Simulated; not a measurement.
Cost and result for the atomization energy of C$_{3}$H$_{7}$F, SMILES `CCCF` (11 atoms, 10 bonds).

```
atom   x (Å)   y (Å)   z (Å)
  C1  -0.109   0.294  -1.249
  C2   0.060  -0.617  -0.046
  C3   0.128   0.131   1.260
  F4  -1.056   0.817   1.486
  H5  -1.022   0.885  -1.163
  H6  -0.166  -0.281  -2.175
  H7   0.732   0.988  -1.338
  H8  -0.763  -1.337   0.006
  H9   0.982  -1.204  -0.137
 H10   0.936   0.872   1.252
 H11   0.278  -0.548   2.104
```

The species carries charge 0 and has multiplicity 1. All single points use the PBE0-D4/def2-TZVP geometry. It is one conformer, not always the lowest. Program: an electronic-structure code. All runs use 4 threads of an Intel Xeon Platinum 8175M on a shared host. Times are those of one run each, without the atoms' runs, and a repeat can differ threefold. Electronic energies, without spin–orbit coupling; frozen cores. CCSD(T)/CBS adds CCSD(T) − MP2 in def2-TZVPP to the MP2 limit, and its time is that of the two runs behind it. T1 = 0.010. B3LYP takes the VWN-RPA correlation (the form of Gaussian; ORCA's B3LYP/G). HSE06 is the plane-wave form, built on full-range PBE exchange.

CCSD(T)/CBS is a level of theory with its own doubt, some kJ/mol a heavy atom from the limit and from the frozen cores, so smaller differences don't rank the functionals.

| level | functions | wall time |
| --- | --- | --- |
| revPBE-D4/def2-TZVPP | 222 | 1.4 s |
| PBE-D4/def2-TZVPP (with forces) | 222 | 1.7 s |
| HSE06-D4/def2-TZVPP | 222 | 1.7 s |
| CCSD(T)/def2-SVP | 91 | 1.9 s |
| r2SCANh-D4/def2-TZVPP | 222 | 2.3 s |
| B3LYP-D4/def2-TZVPP (with forces) | 222 | 2.3 s |
| r2SCAN-D4/def2-TZVPP (with forces) | 222 | 2.6 s |
| B2PLYP/def2-TZVPP | 222 | 3 s |
| ωB97X-V/def2-TZVPP | 222 | 3.9 s |
| B97M-V/def2-TZVPP | 222 | 4 s |
| MP2/def2-QZVPP | 438 | 13 s |
| CCSD(T)/def2-TZVPP | 222 | 36 s |
| CCSD(T)/CBS(def2) | – | 48 s |

(1) What atomization energy does each give, and how far from CCSD(T)/CBS? (Estimate.)

Results:

(1) The calculation gave: 
| level | atomization (kcal/mol) | difference from CCSD(T)/CBS | per bond |
| --- | --- | --- | --- |
| revPBE-D4/def2-TZVPP | 1010.7 | -4.5 | -0.4 |
| PBE-D4/def2-TZVPP (with forces) | 1033.9 | 18.7 | 1.9 |
| HSE06-D4/def2-TZVPP | 1020.3 | 5.1 | 0.5 |
| CCSD(T)/def2-SVP | 975.9 | -39.3 | -3.9 |
| r2SCANh-D4/def2-TZVPP | 1012.1 | -3.1 | -0.3 |
| B3LYP-D4/def2-TZVPP (with forces) | 1015.7 | 0.5 | 0.1 |
| r2SCAN-D4/def2-TZVPP (with forces) | 1016.7 | 1.5 | 0.2 |
| B2PLYP/def2-TZVPP | 1006.5 | -8.7 | -0.9 |
| ωB97X-V/def2-TZVPP | 1016.3 | 1.1 | 0.1 |
| B97M-V/def2-TZVPP | 1015.7 | 0.5 | 0.0 |
| MP2/def2-QZVPP | 1017.1 | 1.9 | 0.2 |
| CCSD(T)/def2-TZVPP | 993.7 | -21.5 | -2.1 |
| CCSD(T)/CBS(def2) | 1015.2 | 0.0 | 0.0 |

Leaving LDA and LC-ωPBE aside and taking each functional with its dispersion term where it has one, the values, not all of them listed here, spread over 43.3 kcal/mol, from BHLYP-D4 to PBE-D4. LDA lies +124.6 kcal/mol from PBE without D4, its usual overbinding. In def2-TZVPP, CCSD(T) changes the Hartree–Fock value by +228.9 kcal/mol (the triples alone add +11.5 kcal/mol) and MP2 changes it by +239.7 kcal/mol; breaking electron pairs costs correlation energy, which Hartree–Fock lacks. From PBE to PBE0 (25 % exact exchange), in def2-TZVPP and without D4, the atomization energy moves by −13.7 kcal/mol: exact exchange takes away binding that semilocal exchange gives to molecules.
